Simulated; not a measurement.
Results of r²SCAN+rVV10 (PAW) for 2H MoSe2.

Settings: plane-wave cutoff 560 eV, 12×12×4 k mesh (along the axes of the cell as run), Fermi–Dirac smearing 0.01 eV, no spin polarisation, scalar-relativistic PAW data made under PBE.

The cell is scaled about its equilibrium volume:

Shape and atoms are relaxed at each volume.

| V (Å³/atom) | P (GPa) | direct gap at Γ (eV) | smallest gap on the k mesh (eV) | c (Å) |
|---|---|---|---|---|
| 19.822 | 1.99 | 2.532 | 0.880 | 12.730 |
| 20.235 | 0.87 | 2.554 | 0.947 | 12.905 |
| 20.648 | 0.01 | 2.582 | 1.014 | 13.094 |
| 21.061 | -0.66 | 2.614 | 1.081 | 13.295 |
| 21.474 | -1.14 | 2.649 | 1.149 | 13.509 |

The fundamental gap (0.99 eV at the equilibrium volume, with added k points) lies elsewhere than Γ–Γ.

Note: the bulk modulus comes from volumes at which shape and atoms were relaxed.

Spin–orbit coupling is not included.

The program is a code for electronic structure.
